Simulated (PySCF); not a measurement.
## Core binding energy against partial charge

Compound: C3H4F2.
Atom-mapped SMILES: `[CH3:1]/[C:2]([F:3])=[CH:4]/[F:5]`

Geometry (PBE0-D3(BJ)/def2-SVP, Å), atoms numbered from 1 in this order:
```
atom  x, y, z in Å
C1    -1.0989   -0.1308    0.3511
C2     0.2113    0.4385   -0.0441
F3     0.2903    1.7676    0.0552
C4     1.2674   -0.2566   -0.4682
F5     2.4137    0.3251   -0.8038
H6    -1.9044    0.2812   -0.2777
H7    -1.3309    0.1284    1.3966
H8    -1.1018   -1.2244    0.2537
H9     1.2576   -1.3434   -0.5711
```

Binding energies: delta-SCF UKS SCAN, pcX-2 on the ionised atom, pcseg-1 elsewhere, spin-free X2C in PySCF. Charges: PBE0/pcSseg-1 ground-state density, for the ionised atom.

```
atom         environment  C 1s (eV)  Mulliken (e)  IAO (e)  Hirshfeld (e)  ESP (e)
  C1      allylic carbon     291.70        -0.266   -0.435         -0.117   -0.680
  C4  vinylic C–F carbon     292.80        +0.161   +0.072         -0.001   -0.203
  C2  vinylic C–F carbon     293.16        +0.114   +0.249         +0.065   +0.339
```

Give the correlation coefficient and slope of binding energy on charge for each scheme.

IAO: r = 1.00, slope 2.1 eV per e; Hirshfeld: r = 0.99, slope 8.2 eV per e; ESP: r = 0.95, slope 1.4 eV per e; Mulliken: r = 0.94, slope 3.1 eV per e. On 3 points no scheme stands out.

The point-charge model writes a binding energy as kq + V + constant, with V the potential of the other atoms' charges at the site. What does it give with the Mulliken charges?

V = Σ 14.40 eV Å × q/r over all other atoms: +5.41 eV at C1, -1.47 eV at C4, -1.83 eV at C2. Fitting binding energy − V to q gives k = 20.3 eV per e and leaves an rms residual of 0.68 eV, against 0.21 eV for the fit on q alone. The model has no term for differences in relaxation between sites.

Isolated species at its PBE0-D3(BJ)/def2-SVP geometry, gas phase.

Time and hardware: of two timed runs behind this (inputs of 9 atoms), the shorter took 5.1 s of wall time and the longer 24 s, on one thread (processor not recorded). Among them: PBE0/pcSseg-1 NMR shielding, 5.1 s.
